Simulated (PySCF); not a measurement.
**AlCl2 (SMILES [Cl][Al][Cl]) at UCCSD(T)/STO-3G**

What is the vertical ionisation energy of AlCl2 at UCCSD(T)/STO-3G? 

The calculation is run with PySCF 2.14.0.

7 further runs of the same task are left out: 7 set aside as unsound or not needed.

### 1 Starting point

AlCl2 has 3 atoms, charge 0, and is taken as a doublet. As SMILES, `[Cl][Al][Cl]`. The shape is that of a PBE0-D4/def2-TZVP optimisation.

Bond lengths: Cl1–Al2 2.102 Å, Al2–Cl3 2.102 Å. Angles: Cl1–Al2–Cl3 118.9°.

### 2 The energy at UCCSD(T)/STO-3G

start.xyz reads:

```xyz
3

Cl     1.374800     0.868300     0.838700
Al    -0.432100     0.520700    -0.177200
Cl    -0.953600    -1.453800    -0.674700
```

calc.py reads:

```python
# [Cl][Al][Cl]
from pyscf import gto, cc

mol = gto.M(
    atom='start.xyz',
    verbose=4,
    basis='sto-3g',
    max_memory=1860,
    charge=0,
    spin=1,
)

myscf = mol.UHF()
myscf.conv_tol = 1e-10
myscf.kernel()
if not myscf.converged:
    myscf = myscf.newton().run(myscf.mo_coeff, myscf.mo_occ)

mycc = cc.CCSD(myscf, frozen=15)
mycc.kernel()
e_t = mycc.ccsd_t()
e_tot = mycc.e_tot + e_t
print('E(%s) = %.9f' % ('CCSD(T)', e_tot))
```

Started as:

```console
$ OMP_NUM_THREADS=1 python calc.py
```

The log of the run:

```text
PySCF version 2.14.0

[INPUT] num. atoms = 3
[INPUT] num. electrons = 47
[INPUT] charge = 0
[INPUT] spin (= nelec alpha-beta = 2S) = 1
[INPUT] symmetry False subgroup None
[INPUT] Mole.unit = angstrom
[INPUT] Symbol           X                Y                Z      unit          X                Y                Z       unit  Magmom
[INPUT]  1 Cl     1.374800000000   0.868300000000   0.838700000000 AA    2.597995476052   1.640849193960   1.584913300673 Bohr   0.0
[INPUT]  2 Al    -0.432100000000   0.520700000000  -0.177200000000 AA   -0.816550658425   0.983980393061  -0.334859469273 Bohr   0.0
[INPUT]  3 Cl    -0.953600000000  -1.453800000000  -0.674700000000 AA   -1.802042832385  -2.747283839893  -1.274998216244 Bohr   0.0

nuclear repulsion = 153.526194899035
number of shells = 15
number of NR pGTOs = 81
number of NR cGTOs = 27
basis = sto-3g
ecp = {}

[... 61 lines left out ...]
converged SCF energy = -1148.31165493528  <S^2> = 0.75364942  2S+1 = 2.0036461
[... 1 line left out ...]
******** <class 'pyscf.cc.uccsd.UCCSD'> ********
CC2 = 0
CCSD nocc = (np.int64(9), np.int64(8)), nmo = (12, 12)
frozen orbitals 15
max_cycle = 50
direct = 0
conv_tol = 1e-07
conv_tol_normt = 1e-06
diis_space = 6
diis_start_cycle = 0
diis_start_energy_diff = 1e+09
Init t2, MP2 energy = -0.0203490411839472
Init E_corr(UCCSD) = -0.0203490411840359
cycle = 1  E_corr(UCCSD) = -0.0235512382062641  dE = -0.00320219702  norm(t1,t2) = 0.0456652
cycle = 2  E_corr(UCCSD) = -0.0254439913566546  dE = -0.00189275315  norm(t1,t2) = 0.0180607
cycle = 3  E_corr(UCCSD) = -0.026591772065568  dE = -0.00114778071  norm(t1,t2) = 0.00955639
cycle = 4  E_corr(UCCSD) = -0.0267367740464624  dE = -0.000145001981  norm(t1,t2) = 0.0026249
cycle = 5  E_corr(UCCSD) = -0.0267341746245391  dE = 2.59942192e-06  norm(t1,t2) = 0.00138196
cycle = 6  E_corr(UCCSD) = -0.0267430783971165  dE = -8.90377258e-06  norm(t1,t2) = 0.000264539
cycle = 7  E_corr(UCCSD) = -0.0267410741972642  dE = 2.00419985e-06  norm(t1,t2) = 6.49556e-05
cycle = 8  E_corr(UCCSD) = -0.0267410467451792  dE = 2.7452085e-08  norm(t1,t2) = 2.85997e-05
cycle = 9  E_corr(UCCSD) = -0.0267408268238217  dE = 2.19921358e-07  norm(t1,t2) = 1.17585e-05
cycle = 10  E_corr(UCCSD) = -0.0267409383006444  dE = -1.11476823e-07  norm(t1,t2) = 3.50007e-06
cycle = 11  E_corr(UCCSD) = -0.0267409246104264  dE = 1.3690218e-08  norm(t1,t2) = 9.99888e-07
UCCSD converged
E(UCCSD) = -1148.338395859888  E_corr = -0.02674092461042638
UCCSD(T) correction = -0.00126126076396894
E(CCSD(T)) = -1148.339657121
```

Wall time 0.68 s (1 thread of Arm Neoverse V2, shared host); peak memory 0.12 GiB.

### 3 The singlet cation, same level

job.py reads:

```python
from pyscf import gto, cc

molecule = gto.Mole()
molecule.atom = '''
Cl       1.374800       0.868300       0.838700
Al      -0.432100       0.520700      -0.177200
Cl      -0.953600      -1.453800      -0.674700
'''
molecule.max_memory = 1860
molecule.charge = 1
molecule.basis = 'sto-3g'
molecule.verbose = 4
molecule.spin = 0
molecule.build()

mf = molecule.RHF()
mf.conv_tol = 1e-10
mf.kernel()
if not mf.converged:
    mf = mf.newton().run(mf.mo_coeff, mf.mo_occ)

mycc = cc.CCSD(mf, frozen=15)
mycc.kernel()
e_t = mycc.ccsd_t()
e_tot = mycc.e_tot + e_t
print(f'total energy: {e_tot:.8f} hartree')
```

Started as:

```console
$ OMP_NUM_THREADS=1 python job.py
```

The log of the run:

```text
PySCF version 2.14.0

[INPUT] num. atoms = 3
[INPUT] num. electrons = 46
[INPUT] charge = 1
[INPUT] spin (= nelec alpha-beta = 2S) = 0
[INPUT] symmetry False subgroup None
[INPUT] Mole.unit = angstrom
[INPUT] Symbol           X                Y                Z      unit          X                Y                Z       unit  Magmom
[INPUT]  1 Cl     1.374800000000   0.868300000000   0.838700000000 AA    2.597995476052   1.640849193960   1.584913300673 Bohr   0.0
[INPUT]  2 Al    -0.432100000000   0.520700000000  -0.177200000000 AA   -0.816550658425   0.983980393061  -0.334859469273 Bohr   0.0
[INPUT]  3 Cl    -0.953600000000  -1.453800000000  -0.674700000000 AA   -1.802042832385  -2.747283839893  -1.274998216244 Bohr   0.0

nuclear repulsion = 153.526194899035
number of shells = 15
number of NR pGTOs = 81
number of NR cGTOs = 27
basis = sto-3g
ecp = {}

******** <class 'pyscf.scf.hf.RHF'> ********
method = RHF
initial guess = minao
damping factor = 0
level_shift factor = 0
DIIS = <class 'pyscf.scf.diis.CDIIS'>
diis_start_cycle = 1
diis_space = 8
diis_damp = 0
SCF conv_tol = 1e-10
SCF conv_tol_grad = None
SCF max_cycles = 50
direct_scf = True
direct_scf_tol = 1e-13
Set gradient conv threshold to 1e-05
Initial guess from minao.
init E= -1147.52246291871
  HOMO = -0.527938451597683  LUMO = -0.134025538016228  gap/eV = 10.71892
cycle= 1 E= -1147.96558332881  delta_E= -0.443  |g|= 0.41  |ddm|= 2.29
  HOMO = -0.57660130088714  LUMO = -0.299048359901667  gap/eV = 7.55260
cycle= 2 E= -1148.05986342351  delta_E= -0.0943  |g|= 0.125  |ddm|= 1.26
  HOMO = -0.625541649451504  LUMO = -0.227463331125341  gap/eV = 10.83226
cycle= 3 E= -1148.06688161325  delta_E= -0.00702  |g|= 0.0158  |ddm|= 0.248
  HOMO = -0.627221283919794  LUMO = -0.221749042794878  gap/eV = 11.03346
cycle= 4 E= -1148.06710943111  delta_E= -0.000228  |g|= 0.00276  |ddm|= 0.058
  HOMO = -0.627187945072999  LUMO = -0.222717461505112  gap/eV = 11.00620
cycle= 5 E= -1148.06711778194  delta_E= -8.35e-06  |g|= 0.00063  |ddm|= 0.0109
  HOMO = -0.627252957251837  LUMO = -0.222579883777744  gap/eV = 11.01172
cycle= 6 E= -1148.06711839116  delta_E= -6.09e-07  |g|= 0.000226  |ddm|= 0.00304
  HOMO = -0.627308698572304  LUMO = -0.222544463300678  gap/eV = 11.01420
cycle= 7 E= -1148.06711847931  delta_E= -8.82e-08  |g|= 5.26e-05  |ddm|= 0.00139
  HOMO = -0.627310124682643  LUMO = -0.222536190001229  gap/eV = 11.01446
cycle= 8 E= -1148.06711848527  delta_E= -5.95e-09  |g|= 1.07e-05  |ddm|= 0.000382
  HOMO = -0.627309859632609  LUMO = -0.222535934413704  gap/eV = 11.01446
cycle= 9 E= -1148.06711848547  delta_E= -2.02e-10  |g|= 8.2e-07  |ddm|= 7.43e-05
  HOMO = -0.627309891868737  LUMO = -0.222535753581252  gap/eV = 11.01447
cycle= 10 E= -1148.06711848547  delta_E= -2.73e-12  |g|= 8.51e-08  |ddm|= 4.12e-06
  HOMO = -0.627309886872038  LUMO = -0.222535747006324  gap/eV = 11.01447
Extra cycle  E= -1148.06711848547  delta_E= 2.73e-12  |g|= 2.74e-08  |ddm|= 2.45e-07
converged SCF energy = -1148.06711848547

******** <class 'pyscf.cc.ccsd.CCSD'> ********
CC2 = 0
CCSD nocc = 8, nmo = 12
frozen orbitals 15
max_cycle = 50
direct = 0
conv_tol = 1e-07
conv_tol_normt = 1e-05
diis_space = 6
diis_start_cycle = 0
diis_start_energy_diff = 1e+09
Init t2, MP2 energy = -1148.10853702401  E_corr(MP2) -0.0414185385465231
Init E_corr(CCSD) = -0.0414185385465237
cycle = 1  E_corr(CCSD) = -0.0459273518881128  dE = -0.00450881334  norm(t1,t2) = 0.0625445
cycle = 2  E_corr(CCSD) = -0.0506279032071042  dE = -0.00470055132  norm(t1,t2) = 0.0248151
cycle = 3  E_corr(CCSD) = -0.0515059594424204  dE = -0.000878056235  norm(t1,t2) = 0.0139573
cycle = 4  E_corr(CCSD) = -0.0528561921308859  dE = -0.00135023269  norm(t1,t2) = 0.00698167
cycle = 5  E_corr(CCSD) = -0.0527778273792383  dE = 7.83647516e-05  norm(t1,t2) = 0.00246355
cycle = 6  E_corr(CCSD) = -0.0527872443169785  dE = -9.41693774e-06  norm(t1,t2) = 0.000923882
cycle = 7  E_corr(CCSD) = -0.0528033394448932  dE = -1.60951279e-05  norm(t1,t2) = 0.000359113
cycle = 8  E_corr(CCSD) = -0.052798451022114  dE = 4.88842278e-06  norm(t1,t2) = 7.35784e-05
cycle = 9  E_corr(CCSD) = -0.052797621897192  dE = 8.29124922e-07  norm(t1,t2) = 3.00056e-05
cycle = 10  E_corr(CCSD) = -0.0527978391009766  dE = -2.17203785e-07  norm(t1,t2) = 1.02651e-05
cycle = 11  E_corr(CCSD) = -0.0527980291284231  dE = -1.90027446e-07  norm(t1,t2) = 3.66634e-06
cycle = 12  E_corr(CCSD) = -0.052798068649688  dE = -3.95212649e-08  norm(t1,t2) = 1.17398e-06
CCSD converged
E(CCSD) = -1148.119916554117  E_corr = -0.05279806864968797
CCSD(T) correction = -0.00352310896444605
total energy: -1148.12343966 hartree
```

Run time: 0.66 s. Hardware: 1 thread of Arm Neoverse V2, shared host; peak memory 0.12 GiB.

### 4 Results

At UCCSD(T)/STO-3G, 15 core orbitals frozen:

```
                                                                 quantity           value
                                              doublet AlCl2: total energy  -1148.33966 Eh
                      doublet AlCl2: dipole moment (Hartree–Fock density)          4.15 D
doublet AlCl2: HOMO energy (Hartree–Fock orbitals) (highest over α and β)        -7.07 eV
 doublet AlCl2: LUMO energy (Hartree–Fock orbitals) (lowest over α and β)         4.21 eV
              doublet AlCl2: correlation energy (15 core orbitals frozen)       -28.0 mEh
                                            doublet AlCl2: (T) correction       -1.26 mEh
                         doublet AlCl2: ⟨S²⟩ of the reference determinant           0.754
                                             doublet AlCl2: T1 diagnostic           0.011
                                             singlet cation: total energy  -1148.12344 Eh
                      singlet cation: HOMO energy (Hartree–Fock orbitals)       -17.07 eV
                      singlet cation: LUMO energy (Hartree–Fock orbitals)        -6.06 eV
                    singlet cation: HOMO–LUMO gap (Hartree–Fock orbitals)        11.01 eV
             singlet cation: correlation energy (15 core orbitals frozen)       -56.3 mEh
                                           singlet cation: (T) correction       -3.52 mEh
                                            singlet cation: T1 diagnostic           0.023
                       vertical ionisation energy (to the singlet cation)        5.884 eV
```

In words: The vertical ionisation energy comes to 5.88 eV (568 kJ/mol). Only the singlet of the ionised species was computed; a triplet could lie lower. In a minimal basis such a difference can be off by several eV, whatever the method. Mulliken charges (doublet AlCl2) of the mean-field density run from -0.49 on Cl1 to +0.97 on Al2. The triples (doublet AlCl2) make up 4.5 % of the correlation energy. The T1 diagnostic (singlet cation) of 0.023 is above the customary mark for such species, so a single reference may not serve.
